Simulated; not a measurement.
# BF2H: ladder of basis sets from a Python script

How does the energy of BF2H converge with the basis? The task is a ladder of basis sets, for BF2H. SMILES: FBF.

All numbers are computed with an electronic-structure code through its Python package. The levels of theory stand in the script.

## (1) Starting point

Bond lengths: F1–B2 1.306 Å, B2–F3 1.306 Å, B2–H4 1.168 Å. Angles: F1–B2–F3 115.8°, F1–B2–H4 122.1°, F3–B2–H4 122.1°.

The script holds or builds the structure itself.

## (2) Script

basis_bf2h.py reads:

```python
'''Basis-set convergence for BF2H.'''

import dft as az
from ase import Atoms

config = {
    'xc': 'hf',
}

atoms = Atoms(['F', 'B', 'F', 'H'], positions=[
    [1.13469, 0.4599, -0.36463],
    [-0.00261, -0.04291, 0.03414],
    [-1.07565, 0.53061, -0.44049],
    [-0.05642, -0.94759, 0.77098],
])
system = az.Crystal.molecule_from_ase(atoms)

calculation = system.calculation().functional(config['xc'])

energies = {}
for basis in ['cc-pVDZ', 'cc-pVTZ']:
    r = calculation.basis(gaussian=basis).run().report
    size = r['n_frozen'] + r['n_occupied'][0] + r['n_virtual'][0]
    energies[basis] = (r['reference_energy_ev'] / 27.211386246, r['free_energy_ev'] / 27.211386246)
    print(f'{basis:14s} {size:4d} orbitals  reference {energies[basis][0]:14.6f} Ha  total {energies[basis][1]:14.6f} Ha')

last = energies['cc-pVTZ'][1]
for basis, (_, total) in energies.items():
    print(f'{basis:14s} lies {27.211386 * (total - last):9.4f} eV above cc-pVTZ')
```

## (3) The calls as engine input

The engine receives this input (first run):

```yaml
crystal:
  periodic: [false, false, false]
  atoms:
    - { symbol: F, position_ang: [1.13469, 0.4599, -0.36463] }
    - { symbol: B, position_ang: [-0.00261, -0.04291, 0.03414] }
    - { symbol: F, position_ang: [-1.07565, 0.53061, -0.44049] }
    - { symbol: H, position_ang: [-0.05642, -0.94759, 0.77098] }
basis:
  gaussian:
    orbitals: cc-pVDZ
hamiltonian:
  xc: hf
```

## (4) The run

Command:

```bash
python basis_bf2h.py
```

Standard output:

```text
cc-pVDZ          47 orbitals  reference    -224.265989 Ha  total    -224.265989 Ha
cc-pVTZ         104 orbitals  reference    -224.354004 Ha  total    -224.354004 Ha
cc-pVDZ        lies    2.3950 eV above cc-pVTZ
cc-pVTZ        lies    0.0000 eV above cc-pVTZ
```

Run time: 1 s. Hardware: 1 thread of Arm Neoverse V1, shared host; peak memory 0.2 GiB.

## (5) What changed from run to run

The engine's inputs for the other runs:

Run 2, against run 1:

```diff
@@ -10 +10 @@
-    orbitals: cc-pVDZ
+    orbitals: cc-pVTZ
```

## (6) Run by run

From the records of these 2 runs:

```tsv
run	basis	energy (eV)	SCF cycles	CPU time (s)
1	cc-pVDZ	-6102.5884	11	0.15
2	cc-pVTZ	-6104.9835	10	0.38
```

## (7) What came out

| quantity | value |
| --- | --- |
| runs compared | 2 |

In words: Against cc-pVDZ: cc-pVTZ -88.0 mHa. The last step alone is -88.01 mHa. The drop along the ladder measures the basis error, and is no property of the molecule. The geometry is a force-field or estimated start, not a minimum of this method, and the last set is no limit. Much of the fall in a total is atomic energy, which cancels in bond and reaction energies.
